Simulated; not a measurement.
in.yaml

```yaml
crystal:
  periodic: [false, false, false]
  atoms:
    - {symbol: F, position_ang: [-0.027483, -0.337226, 2.698608]}
    - {symbol: Al, position_ang: [-0.028316, 0.366760, 1.201777]}
    - {symbol: Ga, position_ang: [0.019648, -0.057383, -1.163247]}
    - {symbol: H, position_ang: [-0.083129, 0.507891, -2.569583]}
basis:
  gaussian: {orbitals: cc-pVDZ}
magnetization: {spin_polarized: false, initial_magnetization: 2}
hamiltonian: {pseudopotentials: {relativity: scalar}}
correlation: {method: ccsd, electrons: outside_noble_gas, diis_vectors: 12}
```

```sh
$ dft run in.yaml --threads 1 --pin off --events-out ev --progress --plain --max-ram 2393MiB
```

Q: Roughly how long does this take on 1 thread of Arm Neoverse V1, shared host, and how much host memory?

A: 12 s wall and 0.21 GiB.

```
674 factors; integrals over basis functions are off by at most 8.9e-4 eV
mean field evaluation 1: about -62058.0302 eV, gradient 2.9e1 eV
mean field evaluation 2: about -62058.0352 eV, gradient 2.9e1 eV
mean field evaluation 4: about -62060.3442 eV, gradient 1.7e0 eV
mean field evaluation 8: about -62060.4007 eV, gradient 5.7e-2 eV
mean field evaluation 16: about -62060.3375 eV, gradient 1.7e0 eV
mean field evaluation 32: about -62060.4007 eV, gradient 1.2e-4 eV
mean field evaluation 64: about -62059.4034 eV, gradient 1.9e-2 eV
mean field evaluation 96: about -62059.5212 eV, gradient 1.1e0 eV
mean field evaluation 128: about -62057.7203 eV, gradient 1.2e0 eV
mean field evaluation 160: about -62056.7833 eV, gradient 2.4e0 eV
mean field -62060.40073985 eV, -2280.6776611390 hartree, gradient 3.3e-6 eV, S^2 2.000000; 8 other end points of the search recorded, 0 dependent functions left out
mean field evaluation 192: about -62060.4891 eV, gradient 1.1e0 eV
determinant -62060.40073985 eV, -2280.6776611390 hartree, with singles and doubles -62068.79800017 eV, -2280.9862547639 hartree
determinant -62059.40342742 eV, -2280.6410105831 hartree, with singles and doubles -62067.58143136 eV, -2280.9415466849 hartree
determinant -62057.68140877 eV, -2280.5777275650 hartree, with singles and doubles -62066.35722421 eV, -2280.8965579019 hartree
determinant -62057.06344872 eV, -2280.5550179521 hartree, with singles and doubles -62065.74649813 eV, -2280.8741141323 hartree
20 core orbitals not correlated, not the lowest: weight in the atoms' cores, before any rotation towards them, 0.998 or more for the frozen orbitals, at most 0.001 for the correlated occupied ones
reference -62060.40073985 eV, -2280.6776611390 hartree; 8, 6 occupied and 36, 38 virtual orbitals, 674 factors
second order -7.70672356 eV of doubles, -0.07985541 eV of singles
cycle   1  -8.39864642 eV  change   -1.4e-3 eV  update   2.7e-3
cycle   2  -8.39799029 eV  change    6.6e-4 eV  update   2.0e-3
cycle   3  -8.39795158 eV  change    3.9e-5 eV  update   1.4e-3
cycle   4  -8.39843041 eV  change   -4.8e-4 eV  update   5.2e-4
cycle   5  -8.39901223 eV  change   -5.8e-4 eV  update   2.4e-4
cycle   6  -8.39921542 eV  change   -2.0e-4 eV  update   1.6e-4
cycle   7  -8.39914863 eV  change    6.7e-5 eV  update   1.1e-4
cycle   8  -8.39905364 eV  change    9.5e-5 eV  update   6.3e-5
cycle   9  -8.39904727 eV  change    6.4e-6 eV  update   2.4e-5
cycle  10  -8.39906157 eV  change   -1.4e-5 eV  update   1.2e-5
cycle  11  -8.39907025 eV  change   -8.7e-6 eV  update   5.9e-6
Total energy: -62068.79981010 eV, -2280.9863212775 hartree
Relativity: scalar
```
